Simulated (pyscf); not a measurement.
H₃Si–NH–Si(SiH₃)(SiH₃)–SiH₃ -> H₂N–Si(SiH₃)(SiH₃)–SiH₃ + silylene (SiH₂) [singlet] (1,1-elimination; singlet surface; N–Si, H–Si broken, H–N formed). Optimised with ωB97X-D3(BJ)/def2-SVP in PySCF. Electronic energies in kcal/mol from the reactant's lowest structure found, which keeps one soft imaginary mode (29i cm⁻¹) and so is not quite a minimum.

| level | barrier | reaction energy |
|---|---|---|
| ωB97X-D3(BJ)/def2-TZVP | 76.1 | +74.4 |
| PBE/def2-TZVP | 63.4 | +65.7 |
| B3LYP-D3(BJ)/def2-TZVP | 71.7 | +69.3 |
| PBE0-D3(BJ)/def2-TZVP | 69.8 | +71.5 |
| M06-2X/def2-TZVP | 73.6 | +70.1 |
| ωB97M-D3(BJ)/def2-TZVP | 73.6 | +67.8 |

On the product side the descent ends in an adduct with a N–Si contact, 35.9 kcal/mol under the separated species and 37.6 kcal/mol under the saddle at ωB97X-D3(BJ)/def2-TZVP. At PBE, PBE0-D3(BJ) the saddle lies under the separated products, which points to a path from their complex (located at ωB97X-D3(BJ) alone), and parting the products costs more than the saddle. What is counted as broken (N–Si) persists as a longer contact in the product adduct; parting that adduct is a step of its own. H₂N–Si(SiH₃)(SiH₃)–SiH₃ lies 12.7 kcal/mol over its isomer H₃Si–NH–SiH(SiH₃)–SiH₃ (electronic energy, ωB97M-D3(BJ)/def2-TZVP). One saddle was located; it need not be the lowest between these sides.
